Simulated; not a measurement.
in.yaml

```yaml
crystal:
  periodic: [false, false, false]
  atoms:
    - {symbol: P, position_ang: [0.000000, 0.000000, 0.000000]}
    - {symbol: Be, position_ang: [0.000000, 0.000000, 6.786000]}
basis:
  gaussian: {orbitals: cc-pVDZ, occupation: {up: {"A1": 7, "B1": 1, "B2": 1}, down: {"A1": 7, "B1": 1, "B2": 1}}}
total_charge: 1
correlation: {method: fci, electrons: outside_noble_gas}
```

```sh
$ dft run in.yaml --threads 1 --pin off --events-out ev --progress --plain --max-ram 2393MiB
```

The program prints:

```
523 factors; integrals over basis functions are off by at most 1.3e-7 eV
mean field evaluation 1: about -9655.4097 eV, gradient 6.0e0 eV
mean field evaluation 2: about -9655.5877 eV, gradient 1.3e-1 eV
mean field evaluation 4: about -9655.5881 eV, gradient 1.1e-4 eV
mean field -9655.58808217 eV, -354.8363172270 hartree, gradient 3.6e-6 eV, S^2 0.000000; 0 other end points of the search recorded, 0 dependent functions left out; unrestricted orbitals would lower it
mean field evaluation 8: about -9655.6553 eV, gradient 3.9e0 eV
mean field evaluation 16: about -9657.3225 eV, gradient 9.5e-1 eV
mean field evaluation 32: about -9658.7457 eV, gradient 1.9e-3 eV
unrestricted determinant -9658.74574338 eV, -354.9523591364 hartree, S^2 2.0327
6 core orbitals not correlated: weight in the atoms' cores, before any rotation towards them, 1.000 or more for the frozen orbitals, at most 0.000 for the correlated occupied ones
reference -9655.58808217 eV, -354.8363172270 hartree; 3, 3 occupied and 23, 23 virtual orbitals, 523 factors
state -9660.10775519 eV, -355.0024121471 hartree
Total energy: -9660.10775519 eV, -355.0024121471 hartree
```

Ran on 1 thread of Arm Neoverse V2, shared host: 6 s wall, 0.24 GiB peak host memory.
